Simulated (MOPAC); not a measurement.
# C5H11N (piperidine): a chain of runs

Aim: energy and gradient (PM7), then energy and gradient (PM7), then energy and gradient (PM7), then energy and forces (PM7), then energy and forces (PM7), then energy and forces (PM7), then energy and gradient (PM7) of C5H11N (piperidine). The setting varied is the surface segments. 

The results are computed with MOPAC 23.2.5.

### Step 1. The structure to begin with

The species is C5H11N (17 atoms), meant as a singlet with charge 0. SMILES: `C1CCNCC1`. Geometry: relaxed at PBE0-D4/def2-TZVP. This is one conformer, not always the lowest.

Some bond lengths: C1–C2 1.523 Å, C2–C3 1.525 Å, C3–N4 1.453 Å, N4–C5 1.453 Å, C1–C6 1.523 Å, C5–C6 1.525 Å, C1–H7 1.094 Å, C1–H8 1.098 Å, C2–H9 1.095 Å, C2–H10 1.098 Å, C3–H11 1.094 Å, C3–H12 1.098 Å, N4–H13 1.014 Å, C5–H14 1.094 Å, C5–H15 1.098 Å, C6–H16 1.095 Å. Some angles: C1–C2–C3 110.5°, C2–C1–C6 110.7°, C2–C3–N4 114.1°, C3–N4–C5 112.1°, N4–C5–C6 114.1°, C1–C6–C5 110.5°, C1–C2–H9 110.7°, C1–C2–H10 109.5°, C3–C2–H9 110.2°, C3–C2–H10 109.1°.

### Step 2. Energy and forces at PM7 (COSMO water, surface segments 12) (run 1)

File input.mop:

```
NSPA=12 EPS=78.4 1SCF DISP GRADIENTS PM7 THREADS=1 AUX(PRECISION=6)
job C5H11N
C1CCNCC1
C     -0.190750 +1    -0.176300 +1     1.321270 +1
C      1.169220 +1    -0.390370 +1     0.669850 +1
C      1.005110 +1    -0.783020 +1    -0.794540 +1
N      0.186370 +1     0.136340 +1    -1.566050 +1
C     -1.105980 +1     0.371390 +1    -0.945270 +1
C     -1.024620 +1     0.809280 +1     0.513210 +1
H     -0.075900 +1     0.168430 +1     2.352960 +1
H     -0.719550 +1    -1.136930 +1     1.370390 +1
H      1.738960 +1    -1.157360 +1     1.204750 +1
H      1.753400 +1     0.536900 +1     0.729330 +1
H      1.978800 +1    -0.876380 +1    -1.283390 +1
H      0.531520 +1    -1.771960 +1    -0.849800 +1
H      0.675930 +1     1.017760 +1    -1.672120 +1
H     -1.650320 +1     1.108120 +1    -1.542510 +1
H     -1.676560 +1    -0.564520 +1    -1.007450 +1
H     -2.030410 +1     0.903850 +1     0.935610 +1
H     -0.565230 +1     1.804790 +1     0.563770 +1
```

The run is started by

```console
$ mopac input.mop
```

input.out:

```text
MOPAC v23.2.5
PM7 CALCULATION RESULTS
[...]
           Empirical Formula: C5 H11 N  =    17 atoms
      MOLECULAR POINT GROUP   :   C1
[...]
     SCF FIELD WAS ACHIEVED
[...]
                              SUM =        -17.41186 KCAL/MOL = FINAL HEAT OF FORMATION
          VAN DER WAALS AREA      =        129.30 SQUARE ANGSTROMS
          TOTAL ENERGY            =       -949.42575 EV
          ELECTRONIC ENERGY       =      -1411.43299 EV
          CORE-CORE REPULSION     =        462.00725 EV
          DIELECTRIC ENERGY       =         -0.26402 EV
          COSMO AREA              =        129.30 SQUARE ANGSTROMS
          COSMO VOLUME            =        122.68 CUBIC ANGSTROMS
          GRADIENT NORM           =         56.28790          =       13.65182 PER ATOM
          IONIZATION POTENTIAL    =          9.464096 EV
          HOMO LUMO ENERGIES (EV) =         -9.464  3.199
          NO. OF FILLED LEVELS    =         18
[...]
                             CARTESIAN COORDINATES
   1    C       -0.190750000    -0.176300000     1.321270000
   2    C        1.169220000    -0.390370000     0.669850000
   3    C        1.005110000    -0.783020000    -0.794540000
   4    N        0.186370000     0.136340000    -1.566050000
   5    C       -1.105980000     0.371390000    -0.945270000
   6    C       -1.024620000     0.809280000     0.513210000
   7    H       -0.075900000     0.168430000     2.352960000
   8    H       -0.719550000    -1.136930000     1.370390000
   9    H        1.738960000    -1.157360000     1.204750000
  10    H        1.753400000     0.536900000     0.729330000
  11    H        1.978800000    -0.876380000    -1.283390000
  12    H        0.531520000    -1.771960000    -0.849800000
  13    H        0.675930000     1.017760000    -1.672120000
[...]
              NET ATOMIC CHARGES AND DIPOLE CONTRIBUTIONS
  ATOM NO.   TYPE          CHARGE      No. of ELECS.   s-Pop       p-Pop
    1          C          -0.264815        4.2648     1.05148     3.21334
    2          C          -0.315794        4.3158     1.05828     3.25751
    3          C          -0.117602        4.1176     1.05630     3.06130
    4          N          -0.571443        5.5714     1.66024     3.91120
    5          C          -0.118859        4.1189     1.05643     3.06243
    6          C          -0.315447        4.3154     1.05824     3.25721
    7          H           0.140004        0.8600     0.86000
    8          H           0.141254        0.8587     0.85875
    9          H           0.147043        0.8530     0.85296
   10          H           0.145617        0.8544     0.85438
   11          H           0.141627        0.8584     0.85837
   12          H           0.143522        0.8565     0.85648
[...]
 DIPOLE           X         Y         Z       TOTAL
 POINT-CHG.    -0.045     0.096     1.395     1.399
 HYBRID         0.288     0.611     0.644     0.933
 SUM            0.243     0.707     2.039     2.171
[...]
 * JOB ENDED NORMALLY *
[...]
```

Run time: 0.06 s. Hardware: 1 thread of Arm Neoverse N1, shared host.

### Step 3. Energy and forces at PM7 (COSMO water, surface segments 32) (run 2)

File run.mop:

```
DISP EPS=78.4 1SCF NSPA=32 GRADIENTS PM7 AUX(PRECISION=6) THREADS=1
piperidine
C1CCNCC1
C     -0.190750 +1    -0.176300 +1     1.321270 +1
C      1.169220 +1    -0.390370 +1     0.669850 +1
C      1.005110 +1    -0.783020 +1    -0.794540 +1
N      0.186370 +1     0.136340 +1    -1.566050 +1
C     -1.105980 +1     0.371390 +1    -0.945270 +1
C     -1.024620 +1     0.809280 +1     0.513210 +1
H     -0.075900 +1     0.168430 +1     2.352960 +1
H     -0.719550 +1    -1.136930 +1     1.370390 +1
H      1.738960 +1    -1.157360 +1     1.204750 +1
H      1.753400 +1     0.536900 +1     0.729330 +1
H      1.978800 +1    -0.876380 +1    -1.283390 +1
H      0.531520 +1    -1.771960 +1    -0.849800 +1
H      0.675930 +1     1.017760 +1    -1.672120 +1
H     -1.650320 +1     1.108120 +1    -1.542510 +1
H     -1.676560 +1    -0.564520 +1    -1.007450 +1
H     -2.030410 +1     0.903850 +1     0.935610 +1
H     -0.565230 +1     1.804790 +1     0.563770 +1
```

The run is started by

```console
$ mopac run.mop
```

run.out, shortened:

```text
MOPAC v23.2.5
PM7 CALCULATION RESULTS
[...]
           Empirical Formula: C5 H11 N  =    17 atoms
      MOLECULAR POINT GROUP   :   C1
[...]
     SCF FIELD WAS ACHIEVED
[...]
                              SUM =        -16.86869 KCAL/MOL = FINAL HEAT OF FORMATION
          VAN DER WAALS AREA      =        129.30 SQUARE ANGSTROMS
          TOTAL ENERGY            =       -949.40219 EV
          ELECTRONIC ENERGY       =      -1412.55519 EV
          CORE-CORE REPULSION     =        463.15300 EV
          DIELECTRIC ENERGY       =         -0.23796 EV
          COSMO AREA              =        129.30 SQUARE ANGSTROMS
          COSMO VOLUME            =        122.68 CUBIC ANGSTROMS
          GRADIENT NORM           =         56.04145          =       13.59205 PER ATOM
          IONIZATION POTENTIAL    =          9.413448 EV
          HOMO LUMO ENERGIES (EV) =         -9.413  3.220
          NO. OF FILLED LEVELS    =         18
[...]
                             CARTESIAN COORDINATES
   1    C       -0.190750000    -0.176300000     1.321270000
[...]
              NET ATOMIC CHARGES AND DIPOLE CONTRIBUTIONS
  ATOM NO.   TYPE          CHARGE      No. of ELECS.   s-Pop       p-Pop
    1          C          -0.264593        4.2646     1.05146     3.21313
    2          C          -0.316156        4.3162     1.05831     3.25784
    3          C          -0.118393        4.1184     1.05637     3.06202
    4          N          -0.565980        5.5660     1.66010     3.90588
    5          C          -0.117734        4.1177     1.05631     3.06143
    6          C          -0.316102        4.3161     1.05831     3.25779
    7          H           0.139875        0.8601     0.86012
    8          H           0.141127        0.8589     0.85887
    9          H           0.146860        0.8531     0.85314
   10          H           0.145535        0.8545     0.85447
   11          H           0.141238        0.8588     0.85876
   12          H           0.143094        0.8569     0.85691
[...]
 DIPOLE           X         Y         Z       TOTAL
 POINT-CHG.    -0.044     0.101     1.373     1.378
 HYBRID         0.287     0.609     0.647     0.934
 SUM            0.243     0.710     2.021     2.155
[...]
 * JOB ENDED NORMALLY *
[...]
```

Run time: 0.04 s. Hardware: 1 thread of Arm Neoverse N1, shared host.

### Step 4. Energy and forces at PM7 (COSMO water, surface segments 42) (run 3)

File run.mop:

```
PM7 DISP EPS=78.4 1SCF NSPA=42 GRADIENTS AUX(PRECISION=6) THREADS=1
piperidine

C -0.190750 1 -0.176300 1 1.321270 1
C 1.169220 1 -0.390370 1 0.669850 1
C 1.005110 1 -0.783020 1 -0.794540 1
N 0.186370 1 0.136340 1 -1.566050 1
C -1.105980 1 0.371390 1 -0.945270 1
C -1.024620 1 0.809280 1 0.513210 1
H -0.075900 1 0.168430 1 2.352960 1
H -0.719550 1 -1.136930 1 1.370390 1
H 1.738960 1 -1.157360 1 1.204750 1
H 1.753400 1 0.536900 1 0.729330 1
H 1.978800 1 -0.876380 1 -1.283390 1
H 0.531520 1 -1.771960 1 -0.849800 1
H 0.675930 1 1.017760 1 -1.672120 1
H -1.650320 1 1.108120 1 -1.542510 1
H -1.676560 1 -0.564520 1 -1.007450 1
H -2.030410 1 0.903850 1 0.935610 1
H -0.565230 1 1.804790 1 0.563770 1
```

The run is started by

```console
$ mopac run.mop
```

run.out, shortened:

```text
MOPAC v23.2.5
PM7 CALCULATION RESULTS
[...]
           Empirical Formula: C5 H11 N  =    17 atoms
      MOLECULAR POINT GROUP   :   C1
[...]
     SCF FIELD WAS ACHIEVED
[...]
                              SUM =        -16.87493 KCAL/MOL = FINAL HEAT OF FORMATION
          VAN DER WAALS AREA      =        129.30 SQUARE ANGSTROMS
          TOTAL ENERGY            =       -949.40246 EV
          ELECTRONIC ENERGY       =      -1410.32223 EV
          CORE-CORE REPULSION     =        460.91976 EV
          DIELECTRIC ENERGY       =         -0.23826 EV
          COSMO AREA              =        129.30 SQUARE ANGSTROMS
          COSMO VOLUME            =        122.68 CUBIC ANGSTROMS
          GRADIENT NORM           =         56.01697          =       13.58611 PER ATOM
          IONIZATION POTENTIAL    =          9.414681 EV
          HOMO LUMO ENERGIES (EV) =         -9.415  3.220
          NO. OF FILLED LEVELS    =         18
[...]
                             CARTESIAN COORDINATES
   1    C       -0.190750000    -0.176300000     1.321270000
[...]
              NET ATOMIC CHARGES AND DIPOLE CONTRIBUTIONS
  ATOM NO.   TYPE          CHARGE      No. of ELECS.   s-Pop       p-Pop
    1          C          -0.264528        4.2645     1.05145     3.21308
    2          C          -0.316168        4.3162     1.05832     3.25785
    3          C          -0.117661        4.1177     1.05630     3.06137
    4          N          -0.566125        5.5661     1.66008     3.90605
    5          C          -0.118158        4.1182     1.05634     3.06182
    6          C          -0.315981        4.3160     1.05830     3.25768
    7          H           0.139841        0.8602     0.86016
    8          H           0.141096        0.8589     0.85890
    9          H           0.146875        0.8531     0.85312
   10          H           0.145501        0.8545     0.85450
   11          H           0.141084        0.8589     0.85892
   12          H           0.142816        0.8572     0.85718
[...]
 DIPOLE           X         Y         Z       TOTAL
 POINT-CHG.    -0.043     0.101     1.375     1.379
 HYBRID         0.287     0.608     0.647     0.933
 SUM            0.244     0.709     2.022     2.156
[...]
 * JOB ENDED NORMALLY *
[...]
```

Wall time 0.04 s (1 thread of Arm Neoverse N1, shared host).

Runs 4 to 6 aren't shown in full; the table further down has their settings and results.

### Step 5. Energy and forces at PM7 (COSMO water, surface segments 252) (run 7)

File c5h11n.mop:

```
PM7 1SCF SINGLET GRADIENTS EPS=78.4 NSPA=252 DISP AUX(PRECISION=9) THREADS=1


C     -0.190750 +1    -0.176300 +1     1.321270 +1
C      1.169220 +1    -0.390370 +1     0.669850 +1
C      1.005110 +1    -0.783020 +1    -0.794540 +1
N      0.186370 +1     0.136340 +1    -1.566050 +1
C     -1.105980 +1     0.371390 +1    -0.945270 +1
C     -1.024620 +1     0.809280 +1     0.513210 +1
H     -0.075900 +1     0.168430 +1     2.352960 +1
H     -0.719550 +1    -1.136930 +1     1.370390 +1
H      1.738960 +1    -1.157360 +1     1.204750 +1
H      1.753400 +1     0.536900 +1     0.729330 +1
H      1.978800 +1    -0.876380 +1    -1.283390 +1
H      0.531520 +1    -1.771960 +1    -0.849800 +1
H      0.675930 +1     1.017760 +1    -1.672120 +1
H     -1.650320 +1     1.108120 +1    -1.542510 +1
H     -1.676560 +1    -0.564520 +1    -1.007450 +1
H     -2.030410 +1     0.903850 +1     0.935610 +1
H     -0.565230 +1     1.804790 +1     0.563770 +1
```

The run is started by

```console
$ mopac c5h11n.mop
```

c5h11n.out, shortened:

```text
MOPAC v23.2.5
PM7 CALCULATION RESULTS
[...]
           Empirical Formula: C5 H11 N  =    17 atoms
      MOLECULAR POINT GROUP   :   C1
[...]
     SCF FIELD WAS ACHIEVED
[...]
                              SUM =        -16.43368 KCAL/MOL = FINAL HEAT OF FORMATION
          VAN DER WAALS AREA      =        129.30 SQUARE ANGSTROMS
          TOTAL ENERGY            =       -949.38333 EV
          ELECTRONIC ENERGY       =      -1411.93439 EV
          CORE-CORE REPULSION     =        462.55106 EV
          DIELECTRIC ENERGY       =         -0.21729 EV
          COSMO AREA              =        129.30 SQUARE ANGSTROMS
          COSMO VOLUME            =        122.68 CUBIC ANGSTROMS
          GRADIENT NORM           =         55.91355          =       13.56103 PER ATOM
          IONIZATION POTENTIAL    =          9.401758 EV
          HOMO LUMO ENERGIES (EV) =         -9.402  3.215
          NO. OF FILLED LEVELS    =         18
[...]
                             CARTESIAN COORDINATES
   1    C       -0.190750000    -0.176300000     1.321270000
[...]
              NET ATOMIC CHARGES AND DIPOLE CONTRIBUTIONS
  ATOM NO.   TYPE          CHARGE      No. of ELECS.   s-Pop       p-Pop
    1          C          -0.263692        4.2637     1.05140     3.21229
    2          C          -0.315381        4.3154     1.05827     3.25711
    3          C          -0.117447        4.1174     1.05629     3.06115
    4          N          -0.561969        5.5620     1.65992     3.90205
    5          C          -0.117455        4.1175     1.05629     3.06116
    6          C          -0.315375        4.3154     1.05827     3.25711
    7          H           0.139516        0.8605     0.86048
    8          H           0.140586        0.8594     0.85941
    9          H           0.146557        0.8534     0.85344
   10          H           0.144954        0.8550     0.85505
   11          H           0.140557        0.8594     0.85944
   12          H           0.142335        0.8577     0.85767
[...]
 DIPOLE           X         Y         Z       TOTAL
 POINT-CHG.    -0.046     0.093     1.367     1.371
 HYBRID         0.286     0.609     0.649     0.935
 SUM            0.240     0.702     2.016     2.148
[...]
 * JOB ENDED NORMALLY *
[...]
```

It took 0.06 s on 1 thread of Arm Neoverse N1, shared host.

### Step 6. All runs side by side

```tsv
run	level	surface segments	heat of formation (kcal/mol)	dipole moment (D)	HOMO energy (eV)	LUMO energy (eV)	wall time
1	PM7 (COSMO water, surface segments 12)	12	-17.41	2.17	-9.46	3.20	0.06 s
2	PM7 (COSMO water, surface segments 32)	32	-16.87	2.16	-9.41	3.22	0.04 s
3	PM7 (COSMO water, surface segments 42)	42	-16.87	2.16	-9.41	3.22	0.04 s
4	PM7 (COSMO water, surface segments 92)	92	-16.57	2.15	-9.41	3.21	0.04 s
5	PM7 (COSMO water, surface segments 122)	122	-16.51	2.15	-9.41	3.21	0.04 s
6	PM7 (COSMO water, surface segments 162)	162	-16.47	2.15	-9.41	3.21	0.04 s
7	PM7 (COSMO water, surface segments 252)	252	-16.43	2.15	-9.40	3.21	0.06 s
```

Convergence of the heat of formation of singlet C5H11N with the surface segments, against the last point:

```tsv
surface segments	from the last (mEh)	wall time
12	-1.559	0.06 s
32	-0.693	0.04 s
42	-0.703	0.04 s
92	-0.222	0.04 s
122	-0.129	0.04 s
162	-0.063	0.04 s
252	+0.000	0.06 s
```

Convergence of the dipole moment of singlet C5H11N with the surface segments, against the last point:

```tsv
surface segments	from the last (D)	wall time
12	+0.0232	0.06 s
32	+0.0074	0.04 s
42	+0.0082	0.04 s
92	+0.0033	0.04 s
122	+0.0028	0.04 s
162	+0.0013	0.04 s
252	+0.0000	0.06 s
```

### Step 7. Summary of results

| quantity | value |
| --- | --- |
| run 7, PM7: total energy | -34.88919 Eh |
| run 7, PM7: dipole moment | 2.15 D |
| run 7, PM7: HOMO energy | -9.40 eV |
| run 7, PM7: LUMO energy | 3.21 eV |
| run 7, PM7: HOMO–LUMO gap | 12.62 eV |
| run 7, PM7: dispersion energy | -3.81 kJ/mol |
| run 7, PM7: heat of formation at this unrelaxed shape | -16.4 kcal/mol |
| run 7, PM7: largest force on an atom | 1.314 eV/Å |

**Reading.** For the heat of formation of singlet C5H11N to stay within 1 mEh of the last point, 32 is the first point of the series from which all later ones do (0.04 s against 0.06 s). For the heat of formation of singlet C5H11N to stay within 0.1 mEh of the last point, 162 is the first point of the series from which all later ones do (0.04 s against 0.06 s). For the dipole moment of singlet C5H11N to stay within 0.02 D of the last point, 32 is the first point of the series from which all later ones do (0.04 s against 0.06 s). For the dipole moment of singlet C5H11N to stay within 0.005 D of the last point, 92 is the first point of the series from which all later ones do (0.04 s against 0.06 s). Over the runs the total energy spans 0.042 eV. All runs together took 0.32 s, the longest 0.06 s.
